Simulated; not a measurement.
Input (CCSD(T)/6-31G):

Input:
```yaml
crystal:
  periodic: [false, false, false]
  atoms:
    - {symbol: F, position_ang: [-0.00000000, -0.00000000, -1.00770435]}
    - {symbol: Cl, position_ang: [0.00000000, 0.00000000, 0.53349054]}
basis:
  gaussian:
    orbitals: 6-31G
total_charge: 1
magnetization: {spin_polarized: true, initial_magnetization: 1}
correlation: {method: ccsd_t, electrons: outside_noble_gas}
```

Output:

```
Functional definition: HF
integrals: 0.00 GiB planned
220 factors; integrals over basis functions are off by at most 2.1e-4 eV
mean field: 0.05 GiB planned
mean field evaluation 1: about -15188.7708 eV, gradient 3.0e1 eV
mean field evaluation 2: about -15188.9397 eV, gradient 3.0e1 eV
mean field evaluation 4: about -15192.1869 eV, gradient 1.6e0 eV
mean field evaluation 8: about -15192.2603 eV, gradient 5.9e-1 eV
mean field evaluation 16: about -15192.2792 eV, gradient 7.0e-5 eV
mean field evaluation 32: about -15192.2792 eV, gradient 3.5e-3 eV
mean field evaluation 64: about -15192.2792 eV, gradient 1.8e-2 eV
mean field evaluation 96: about -15187.2025 eV, gradient 9.8e-1 eV
mean field evaluation 128: about -15187.3284 eV, gradient 7.1e-2 eV
mean field evaluation 160: about -15189.6797 eV, gradient 5.9e0 eV
mean field -15192.27918887 eV, -558.3059624943 hartree, gradient 4.2e-6 eV, S^2 0.758365; 2 other end points of the search recorded, 0 dependent functions left out
6 core orbitals not correlated
reference -15192.27918887 eV, -558.3059624943 hartree; 7, 6 occupied and 9, 10 virtual orbitals, 220 factors
second order -4.56665635 eV of doubles, -0.00000000 eV of singles
coupled cluster: 0.05 GiB planned
cycle   1  -4.46870878 eV  change    9.8e-2 eV  update   8.3e-2
cycle   2  -4.69689870 eV  change   -2.3e-1 eV  update   3.3e-2
cycle   3  -4.79850055 eV  change   -1.0e-1 eV  update   2.8e-2
cycle   4  -4.80392421 eV  change   -5.4e-3 eV  update   1.3e-2
cycle   5  -4.80951767 eV  change   -5.6e-3 eV  update   4.2e-3
cycle   6  -4.80973811 eV  change   -2.2e-4 eV  update   1.2e-3
cycle   7  -4.80938323 eV  change    3.5e-4 eV  update   4.3e-4
cycle   8  -4.80967755 eV  change   -2.9e-4 eV  update   2.1e-4
cycle   9  -4.80958611 eV  change    9.1e-5 eV  update   7.9e-5
cycle  10  -4.80955773 eV  change    2.8e-5 eV  update   2.8e-5
cycle  11  -4.80957750 eV  change   -2.0e-5 eV  update   1.0e-5
cycle  12  -4.80957506 eV  change    2.4e-6 eV  update   3.8e-6
perturbative correction -0.08984027 eV, -0.0033015689 hartree
Total energy: -15197.17860419 eV, -558.4860126865 hartree
```
